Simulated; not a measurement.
Input:

Input:
```yaml
crystal:
  periodic: [false, false, false]
  atoms:
    - {symbol: S, position_ang: [0.00079836, 0.00101417, 0.10422964]}
    - {symbol: H, position_ang: [-0.00010930, 0.98195700, -0.84351873]}
    - {symbol: H, position_ang: [-0.01266448, -0.99818372, -0.82415549]}
basis:
  gaussian:
    orbitals: def2-TZVPD
hamiltonian:
  xc: {name: PBE}
total_charge: 1
magnetization: {spin_polarized: true, initial_magnetization: 1}
output: {forces: true}
```

**Question.** What final total energy does it print?

**Answer.** -398.84749 Eh (PBE/def2-TZVPD). The basis has 64 functions.
